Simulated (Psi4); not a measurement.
**One shape, several levels: singlet [BH2]+**

Aim: a comparison of 5 runs (HF/3-21G, B3LYP/6-31G*, wB97M-V/def2-TZVPPD, wB97X/def2-TZVPPD, MP2/def2-TZVPPD) of singlet [BH2]+. 

Program for the calculation: Psi4 1.11.

1 further run of the same task is left out (set aside as unsound or not needed).

## (1) The system as given

[BH2]+: 3 atoms, total charge +1, spin state singlet. As SMILES of the parent species, `[BH2]`. The shape is that of a PBE0-D4/def2-TZVP optimisation. That shape belongs to the parent species and isn't relaxed for this state.

Bond lengths: B1–H2 1.191 Å, B1–H3 1.191 Å. Angles: H2–B1–H3 129.4°.

## (2) The energy at HF/3-21G (run 1)

Input file run_ase.py:

```python
import numpy as np
from ase.calculators.psi4 import Psi4
from ase import Atoms

a = Atoms(['B', 'H', 'H'], positions=[
    [0.265070, -0.167660, 0.129730],
    [0.292070, 1.014920, 0.270850],
    [-0.557150, -0.847260, -0.400590],
])
calc = Psi4(atoms=a, method='scf', basis='3-21G', memory='2200MB', num_threads=1, charge=1, multiplicity=1, label='psi4-calc')
calc.psi4.set_options({'puream': True, 'e_convergence': 1e-09, 'd_convergence': 1e-08, 'scf_type': 'pk'})
a.calc = calc

print(f'energy: {a.get_potential_energy():.6f} eV')
```

Command:

```sh
python run_ase.py
```

psi4-calc.dat:

```text
[...]
  Running in c1 symmetry.
[...]
  Nuclear repulsion =    4.687773207578664
[...]
  Multiplicity = 1
[...]
  Nalpha       = 3
  Nbeta        = 3
[...]
    Number of basis functions: 13
[...]
   @RHF iter   1:   -25.24317299568474   -3.27331e-01   1.59568e-02 ADIIS/DIIS
[...]
   @RHF iter   8:   -25.28361931925168   -6.78568e-13   1.93825e-09 DIIS
[...]
    Orbital Energies [Eh]
    ---------------------
    Doubly Occupied:
       1A     -8.033933     2A     -1.007519     3A     -0.866624
    Virtual:
       4A     -0.291402     5A     -0.246594     6A      0.029380
       7A      0.073560     8A      0.253595     9A      0.318272
      10A      0.337119    11A      0.448774    12A      1.033489
      13A      1.115706
    Final Occupation by Irrep:
              A
    DOCC [     3 ]
[...]
  @RHF Final Energy:   -25.28361931925168
   => Energetics <=
    Nuclear Repulsion Energy =              4.6877732075786636
    One-Electron Energy =                 -40.1266330200889669
    Two-Electron Energy =                  10.1552404932586171
    Total Energy =                        -25.2836193192516845
[...]
 Multipole Moments:
 ------------------------------------------------------------------------------------
     Multipole            Electronic (a.u.)      Nuclear  (a.u.)        Total (a.u.)
 ------------------------------------------------------------------------------------
 L = 1.  Multiply by 2.5417464519 to convert [e a0] to [Debye]
 Dipole X            :          0.9290769           -0.6888067            0.2402702
 Dipole Y            :         -0.5876453            0.4356731           -0.1519722
 Dipole Z            :          0.4547128           -0.3371187            0.1175940
 Magnitude           :                                                    0.3076584
[...]
```

The script printed:

```text
energy: -688.002325 eV
```

Run time: 5.1 s. Hardware: 1 thread of Intel Xeon at 2.50GHz (Skylake/Cascade Lake), shared host; peak memory 0.19 GiB.

## (3) A single-point energy at B3LYP/6-31G(d) (Cartesian functions) (run 2)

Input file calc.py:

```python
import psi4

psi4.set_memory('2200 MB')
psi4.set_num_threads(1)
psi4.core.set_output_file('output.dat', False)

m = psi4.geometry("""
1 1
B      0.265070    -0.167660     0.129730
H      0.292070     1.014920     0.270850
H     -0.557150    -0.847260    -0.400590
units angstrom
symmetry c1
""")

psi4.set_options({
    'basis': '6-31G*',
    'puream': False,
    'e_convergence': 1e-09,
    'd_convergence': 1e-08,
    'scf_type': 'pk',
    'dft_radial_points': 99,
    'dft_spherical_points': 590,
})

E = psi4.energy('b3lyp')
print(f'b3lyp energy: {E:.10f} Eh')
```

Command:

```sh
python calc.py
```

output.dat:

```text
[...]
  Running in c1 symmetry.
[...]
  Nuclear repulsion =    4.687773207578663
[...]
  Multiplicity = 1
[...]
  Nalpha       = 3
  Nbeta        = 3
[...]
    Number of basis functions: 19
[...]
   @RKS iter   1:   -25.58522030688207   -8.92796e-02   6.40190e-03 DIIS/ADIIS
[...]
   @RKS iter   7:   -25.60051527413717   -6.78568e-12   6.13575e-09 DIIS
[...]
    Orbital Energies [Eh]
    ---------------------
    Doubly Occupied:
       1A     -7.236977     2A     -0.841110     3A     -0.718035
    Virtual:
       4A     -0.453297     5A     -0.408735     6A     -0.135883
       7A     -0.090297     8A      0.077940     9A      0.107646
      10A      0.121594    11A      0.149365    12A      0.577995
      13A      0.613034    14A      0.859503    15A      0.898469
      16A      0.904047    17A      1.312795    18A      1.316980
      19A      2.954059
    Final Occupation by Irrep:
[...]
  @RKS Final Energy:   -25.60051527413717
   => Energetics <=
    Nuclear Repulsion Energy =              4.6877732075786627
    One-Electron Energy =                 -40.3982367012239649
    Two-Electron Energy =                  13.6867287473484343
    DFT Exchange-Correlation Energy =      -3.5767805278402971
    Empirical Dispersion Energy =           0.0000000000000000
    VV10 Nonlocal Energy =                  0.0000000000000000
    Total Energy =                        -25.6005152741371660
[...]
 Multipole Moments:
 ------------------------------------------------------------------------------------
     Multipole            Electronic (a.u.)      Nuclear  (a.u.)        Total (a.u.)
 ------------------------------------------------------------------------------------
 L = 1.  Multiply by 2.5417464519 to convert [e a0] to [Debye]
 Dipole X            :          0.9694641           -0.7658046            0.2036595
 Dipole Y            :         -0.5539248            0.4375592           -0.1163656
 Dipole Z            :          0.0000000           -0.0000000            0.0000000
 Magnitude           :                                                    0.2345594
[...]
```

The script printed:

```text
b3lyp energy: -25.6005152741 Eh
```

Run time: 8.1 s. Hardware: 1 thread of Intel Xeon at 2.50GHz (Skylake/Cascade Lake), shared host; peak memory 0.3 GiB.

## (4) The energy at wB97M-V/def2-TZVPPD (run 3)

Input file run.py:

```python
import psi4

psi4.set_memory('2200 MB')
psi4.set_num_threads(1)
psi4.set_output_file('psi4.out', False)

mol = psi4.geometry("""
1 1
B      0.50090970    -0.31683148     0.24515417
H      0.55193231     1.91792084     0.51183232
H     -1.05286091    -1.60108936    -0.75700539
units bohr
symmetry c1
""")

psi4.set_options({
    'basis': 'def2-TZVPPD',
    'puream': True,
    'e_convergence': 1e-09,
    'd_convergence': 1e-08,
    'scf_type': 'pk',
    'dft_radial_points': 99,
    'dft_spherical_points': 590,
})

e, wfn = psi4.energy('WB97M-V', return_wfn=True)
print(f'total energy {e:.8f} hartree = {e * 27.211386:.5f} eV')
```

Command:

```sh
python run.py
```

psi4.out:

```text
[...]
  Running in c1 symmetry.
[...]
  Nuclear repulsion =    4.687773208716163
[...]
  Multiplicity = 1
[...]
  Nalpha       = 3
  Nbeta        = 3
[...]
    Number of basis functions: 71
[...]
   @RKS iter   1:   -25.55812113678690   -2.56403e-01   2.10783e-03 ADIIS/DIIS
[...]
   @RKS iter   8:   -25.58244925363845   -2.58993e-12   1.94519e-09 DIIS
[...]
    Orbital Energies [Eh]
    ---------------------
    Doubly Occupied:
       1A     -7.376592     2A     -0.941375     3A     -0.809682
    Virtual:
       4A     -0.357716     5A     -0.315784     6A     -0.134108
       7A     -0.083747     8A     -0.078367     9A     -0.064470
      10A     -0.054536    11A     -0.041646    12A     -0.035288
      13A     -0.035091    14A     -0.033737    15A      0.028489
      16A      0.059300    17A      0.081822    18A      0.123250
      19A      0.134433    20A      0.139565    21A      0.145097
      22A      0.193140    23A      0.211548    24A      0.292395
      25A      0.319665    26A      0.322835    27A      0.351091
[...]
  @RKS Final Energy:   -25.58244925363845
   => Energetics <=
    Nuclear Repulsion Energy =              4.6877732087161625
    One-Electron Energy =                 -40.4177055955002942
    Two-Electron Energy =                  13.1348958993986606
    DFT Exchange-Correlation Energy =      -3.0137946784662848
    Empirical Dispersion Energy =           0.0000000000000000
    VV10 Nonlocal Energy =                  0.0263819122132976
    Total Energy =                        -25.5824492536384547
[...]
 Multipole Moments:
 ------------------------------------------------------------------------------------
     Multipole            Electronic (a.u.)      Nuclear  (a.u.)        Total (a.u.)
 ------------------------------------------------------------------------------------
 L = 1.  Multiply by 2.5417464519 to convert [e a0] to [Debye]
 Dipole X            :          0.9696034           -0.7658046            0.2037988
 Dipole Y            :         -0.5540044            0.4375592           -0.1164452
 Dipole Z            :          0.0000000            0.0000000            0.0000000
 Magnitude           :                                                    0.2347199
[...]
```

The script printed:

```text
total energy -25.58244925 hartree = -696.13390 eV
```

It took 41 s on 1 thread of Intel Xeon at 2.50GHz (Skylake/Cascade Lake), shared host; peak memory 1.2 GiB.

Run 4 isn't shown in full; the table further down has it.

## (5) The energy at MP2/def2-TZVPPD (run 5)

Input file calc.dat:

```
memory 2.2 GB

molecule {
  1 1
  B      0.265070    -0.167660     0.129730
  H      0.292070     1.014920     0.270850
  H     -0.557150    -0.847260    -0.400590
  units angstrom
  symmetry c1
  no_reorient
  no_com
}

set globals {
  basis           def2-TZVPPD
  puream          true
  e_convergence   1e-09
  d_convergence   1e-08
  scf_type        pk
  num_frozen_docc 1
  mp2_type        conv
}

e = energy('mp2')
```

Command:

```sh
psi4 -i calc.dat -o calc.out -n 1
```

calc.out:

```text
[...]
  Running in c1 symmetry.
[...]
  Nuclear repulsion =    4.687773207578664
[...]
  Multiplicity = 1
[...]
  Nalpha       = 3
  Nbeta        = 3
[...]
    Number of basis functions: 71
[...]
   @RHF iter   1:   -25.40216730385637   -3.50848e-01   2.81121e-03 DIIS/ADIIS
[...]
   @RHF iter   8:   -25.44466774898753   -5.72342e-12   2.01898e-09 DIIS
[...]
    Orbital Energies [Eh]
    ---------------------
    Doubly Occupied:
       1A     -8.066251     2A     -1.005979     3A     -0.862251
    Virtual:
       4A     -0.286541     5A     -0.241920     6A     -0.110094
       7A     -0.047395     8A     -0.042034     9A     -0.029238
      10A     -0.015474    11A     -0.013342    12A     -0.007949
      13A     -0.006425    14A      0.015661    15A      0.056449
      16A      0.103807    17A      0.129857    18A      0.158983
      19A      0.168818    20A      0.176783    21A      0.184231
      22A      0.243337    23A      0.267365    24A      0.355446
      25A      0.378020    26A      0.386617    27A      0.421372
[...]
  @RHF Final Energy:   -25.44466774898753
   => Energetics <=
    Nuclear Repulsion Energy =              4.6877732075786636
    One-Electron Energy =                 -40.3959210625432519
    Two-Electron Energy =                  10.2634801059770524
    Total Energy =                        -25.4446677489875341
[...]
 Multipole Moments:
 ------------------------------------------------------------------------------------
     Multipole            Electronic (a.u.)      Nuclear  (a.u.)        Total (a.u.)
 ------------------------------------------------------------------------------------
 L = 1.  Multiply by 2.5417464519 to convert [e a0] to [Debye]
 Dipole X            :         -1.4091055            2.0036199            0.5945144
 Dipole Y            :          0.8912888           -1.2673259           -0.3760372
 Dipole Z            :         -0.6896312            0.9805978            0.2909666
 Magnitude           :                                                    0.7612574
[...]
	SCS-MP2 Total Energy (a.u.)        :   -25.52608298254832
	SOS-MP2 Total Energy (a.u.)        :   -25.53163123289248
	SCSN-MP2 Total Energy (a.u.)       :   -25.45069354063332
[...]
	SOS-PI-MP2 Total Energy (a.u.)     :   -25.53832073165441
[...]
	MP2 Total Energy (a.u.)            :   -25.51498648186001
[...]
```

It took 6.6 s on 1 thread of Intel Xeon at 2.50GHz (Skylake/Cascade Lake), shared host; peak memory 0.29 GiB.

## (6) The series

```csv
run,level,Cartesian functions,integration grid,energy (Eh),HOMO energy (eV),LUMO energy (eV),HOMO–LUMO gap (eV),wall time
1,HF/3-21G,no,–,-25.283619,-23.58,-7.93,15.65,5.1 s
2,B3LYP/6-31G* (Cartesian functions),yes,99 radial × 590 angular,-25.600515,-19.54,-12.33,7.20,8.1 s
3,wB97M-V/def2-TZVPPD,no,99 radial × 590 angular,-25.582449,-22.03,-9.73,12.30,41 s
4,wB97X/def2-TZVPPD,no,99 radial × 590 angular,-25.597644,-22.28,-9.25,13.03,15 s
5,MP2/def2-TZVPPD,no,–,-25.514986,-23.46,-7.80,15.67,6.6 s
```

## (7) What came out

| quantity | value |
| --- | --- |
| run 5: total energy | -25.51499 Eh |
| run 5: HOMO energy (Hartree–Fock orbitals) | -23.46 eV |
| run 5: LUMO energy (Hartree–Fock orbitals) | -7.80 eV |
| run 5: HOMO–LUMO gap (Hartree–Fock orbitals) | 15.67 eV |
| run 5: correlation energy (1 core orbital frozen) | -70.3 mEh |

Over runs 1, 2, 3, 4 the HOMO–LUMO gap runs from 7.20 eV (B3LYP/6-31G*) to 15.65 eV (HF/3-21G). The two ends differ in method and basis. Totals of different functionals can't be ranked against each other. All runs together took 76 s, the longest 41 s.
